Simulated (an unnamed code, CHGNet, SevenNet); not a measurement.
# How the c axis length of Ti (P6/mmm, No. 191; start mp-72; another form than the element's usual one) moves with the method

No measured value is used here.

| level (code) | value (Å) |
|---|---|
| CHGNet-r²SCAN (CHGNet) | 2.893 |
| SevenNet-0 (SevenNet) | 2.860 |
| SevenNet-l3i5 (SevenNet) | ? |
| LDA (unnamed code) | 2.770 |
| PBE (unnamed code) | 2.832 |
| PBEsol (unnamed code) | ? |

Problem. Some entries are withheld; supply them.

Solution. 
- SevenNet-l3i5 (SevenNet), value (Å): 2.874
- PBEsol (unnamed code), value (Å): 2.799

CHGNet-r²SCAN, SevenNet-0, SevenNet-l3i5, LDA, PBE, PBEsol: the relaxation could not lower the start's symmetry, so the cell can be a saddle point above a distorted one. The unnamed code's density-functional and Hartree–Fock values are scalar-relativistic unless marked +SOC, with PAW data made under PBE.

Machine-learned potentials (CHGNet-r²SCAN, SevenNet-0, SevenNet-l3i5) are trained on DFT data, which may include these solids.

A start named mp-… is a Materials Project structure, which can be a computed phase never made.
